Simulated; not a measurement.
`C=NC(C)(O)F` + H₂ → `CC(O)F` + `C=N` at 500 K and 1 bar (hydrogenolysis of a C–N bond).

Calculated with an electronic-structure code (gas phase, PBE0-D4/def2-TZVP geometries, no zero-point term in ΔE). CCSD(T)/CBS adds triple-zeta CCSD(T) − MP2 to the extrapolated MP2 energy (def2 sets, frozen cores). This one scheme is used for every species. Each species was taken in one conformer, which may not be the lowest.

| species | CCSD(T)/CBS energy (Eh) | H − E (kJ/mol) | S (J/(mol·K)) |
| --- | --- | --- | --- |
| `C=NC(C)(O)F` | -347.41543 | 292.1 | 395.1 |
| H₂ | -1.17544 | 41.0 | 145.5 |
| `CC(O)F` | -254.08332 | 224.4 | 331.7 |
| `C=N` | -94.52360 | 124.2 | 249.5 |

H − E and S are ideal-gas, rigid-rotor, harmonic terms from PBE0-D4/def2-TZVP, for one conformer and one mirror image of each species. For small species the MP2-based limit differs from directly extrapolated CCSD(T) by up to some mEh (0.8 for H₂); such offsets cancel only in part. 1 Eh = 2625.50 kJ/mol, R = 8.31446 J/(mol·K).

Question: By hand: ΔE, ΔH, ΔS and ΔG.

Answer: ΔE = (-254.08332) + (-94.52360) − (-347.41543) − (-1.17544) = -0.01605 Eh = -42.1 kJ/mol. Δ(H − E) = 224.4 + 124.2 − 292.1 − 41.0 = 15.5, so ΔH = -26.6 kJ/mol. ΔS = 331.7 + 249.5 − 395.1 − 145.5 = 40.6 J/(mol·K). ΔG = -26.6 − 500 × (40.6)/1000 = -46.9 kJ/mol.

Question: By hand: the equilibrium constant, and the temperature at which ΔG would vanish if ΔH and ΔS stayed fixed.

Answer: log₁₀ K = −ΔG/(RT ln 10) = 4.9. ΔH and −TΔS have one sign here, so there is no such temperature.

TΔS isn't small against ΔH here. A doubt of 5 kJ/mol in ΔE shifts log₁₀ K by 0.5 here. Other conformers and mirror images would add mixing entropy, several J/(mol·K) or more a flexible species. These are equilibria of isolated gas molecules and say nothing of rates. Largest T1 diagnostic: 0.012 (customary marks: 0.02 for closed shells, 0.045 for open ones).

Wall times of runs on species here (2 to 12 atoms): PBE0-D4/def2-TZVP relaxation (4 runs), 0.15 to 64 s each; PBE0-D4/def2-TZVP vibrational analysis (4 runs), 0.15 s to 3.9 min each. They ran on 2 to 4 threads of Intel Xeon at 2.5 GHz (where recorded). Some hosts were shared, so the times are rough. The program was a development build.
